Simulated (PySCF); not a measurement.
**Calculated properties of `C#CC[S@@](=O)[O-]`**

Compound: C3H3O2S (charge -1).
Structure used (GFN2-xTB), in Å, numbered top down from 1:
```xyz
9
C3H3O2S angstrom
C     -2.3077    0.1058    0.0006
C     -1.1553   -0.2067   -0.1492
C      0.2151   -0.5350   -0.2706
S      1.3687    0.6188    0.8935
O      2.5693   -0.2575    0.9856
O      1.5954    1.7978    0.0199
H     -3.3098    0.3910    0.1257
H      0.6022   -0.3624   -1.2727
H      0.4356   -1.5458    0.0694
```

Among its groups: alkyne.

GFN2-xTB geometry:

```
Point group of the GFN2-xTB geometry                  : C1
Rotational constants A, B, C of the GFN2-xTB geometry : 7.144, 1.763, 1.556 GHz
```

**PBE0/pcSseg-1 ground state and GIAO shieldings, non-relativistic (PySCF)**

```
HOMO energy                                                 : -0.68 eV
LUMO energy                                                 : 4.74 eV
HOMO–LUMO gap                                               : 5.42 eV
Lowest Hirshfeld atomic charge                              : -0.46 e on O5/O6
Highest Hirshfeld atomic charge                             : +0.23 e on S4
13C chemical shifts (computed TMS as zero) by class         : 96.6 (C2), 69.1 (C1), 60.3 (C3) ppm
1H chemical shifts (computed TMS as zero) by class          : 2.25 (H9), 1.74 (H8), 1.48 (H7) ppm
Isotropic shieldings of nuclei other than C and H, by class : 36 (O5), 51 (O6), -43 (S4) ppm
Mayer bond orders between heavy atoms                       : C1–C2 2.48, C2–C3 1.09, C3–S4 0.65, S4–O5 1.54, S4–O6 1.57
```

Monoisotopic mass of the ion (most abundant isotopes, electron mass counted): 102.9859 u.

With B = h/(8π²I), that is 505.379 GHz u Å² over I, the principal moments of inertia are 70.7, 286.6 and 324.7 u Å² (most abundant isotopes). The rotational constants make it an asymmetric top with κ = (2B − A − C)/(A − C) = -0.93, nearer the prolate limit (−1).

Geometry: GFN2-xTB, one conformer, isolated ion. No diffuse functions stand in pcSseg-1, which bears on an anion's orbital energies.

For the NMR shielding job (PBE0/pcSseg-1), hardware: Arm Neoverse N1, one thread, shared host with 64 logical CPUs at a one-minute load of 55. Cost: 15 s of wall time, 0.57 GiB resident at most.
